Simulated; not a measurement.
Relaxing CdCu₃

Computed with an electronic-structure code, DFT PBE, scalar-relativistic, plane waves, PAW. Cutoff 420 eV, Γ-centred k mesh, Gaussian smearing, no spin polarisation in the final step.

The start puts CdCu₃ on the Li3N structure type (P6/mmm, No. 191), with Cd in place of N, Cu in place of Li, at a guessed volume.

```
CELL_PARAMETERS angstrom
3.97352 0.00000 0.00000
-1.98676 3.44117 0.00000
0.00000 0.00000 4.19364
ATOMIC_POSITIONS crystal
Cd 0.00000 0.00000 0.00000
Cu 0.00000 0.00000 0.50000
Cu 0.33333 0.66667 0.00000
Cu 0.66667 0.33333 0.00000
```

Cell and atoms relax at zero pressure; the relaxation can't lower the symmetry of the start. After a coarse first stage the cell is made exact in the group found at 0.06 Å.

Formation energies are uncorrected and refer to the elements' standard structures at the same level.

Q: What does it relax into?

A: It keeps P6/mmm (No. 191). The result has the Li3N structure. Conventional cell: a = 4.481 Å, c = 5.013 Å. Cd has 8 Cu at 2.51–2.59 Å; around Cu on Wyckoff site b (1 atom of the primitive cell) lie 2 Cd at 2.51 Å; Cu on Wyckoff site c (2 atoms of the primitive cell) is coordinated by 3 Cd at 2.59 Å and 3 Cu at 2.59 Å.

```cif
data_structure
_symmetry_space_group_name_H-M 'P6/mmm'
_symmetry_Int_Tables_number 191
_cell_length_a 4.4812
_cell_length_b 4.4812
_cell_length_c 5.0132
_cell_angle_alpha 90.000
_cell_angle_beta 90.000
_cell_angle_gamma 120.000
_cell_volume 87.18
loop_
_atom_site_label
_atom_site_type_symbol
_atom_site_symmetry_multiplicity
_atom_site_Wyckoff_symbol
_atom_site_fract_x
_atom_site_fract_y
_atom_site_fract_z
_atom_site_occupancy
Cd1 Cd 1 a 0.00000 0.00000 0.00000 1
Cu1 Cu 1 b 0.00000 0.00000 0.50000 1
Cu2 Cu 2 c 0.33333 0.66667 0.00000 1
```

Q: What are its volume, energy, density and gap?

A: The volume per atom is 21.80 Å³. The density is 5.77 g/cm³ and the energy over the elements is 0.75 eV/atom. The gap on the 12×12×10 mesh is 0 eV (a metal).

The final run used a 12×12×10 mesh on its 4-atom cell and 0.10 eV smearing. The k mesh leaves about 4 meV/atom of noise in metals. A structure relaxed within its symmetry needn't be a true minimum.

Cost: 3 runs of about 1.9 core-minutes in all, on Arm Neoverse V2 (shared hosts).